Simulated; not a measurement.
Rock-salt SrTe, treated with r²SCAN (plane waves, PAW).

Settings: plane-wave cutoff 600 eV, 10×10×10 k mesh, scalar-relativistic PAW data made under PBE.

The cell has the measured lattice: a = b = c = 6.640 Å, α = β = γ = 90.00°.

Give the computed Poisson ratio, Young modulus, elastic constant C44, Voigt–Reuss–Hill bulk modulus, elastic constant C11 and elastic constant C12.


* **Poisson ratio**: 0.249
* **Young modulus**: 59.5 GPa
* **elastic constant C44**: 16.3 GPa
* **Voigt–Reuss–Hill bulk modulus**: 39.5 GPa
* **elastic constant C11**: 94.1 GPa
* **elastic constant C12**: 12.2 GPa

Note: the cell isn't this level's own, so it is under some stress, which shifts stiffness and frequencies.

Elastic constants are with the ions relaxed.

Spin–orbit coupling is not included.

Computed values are for the static lattice.

It cost about 4 core-minutes (a rough figure) of CPU time.
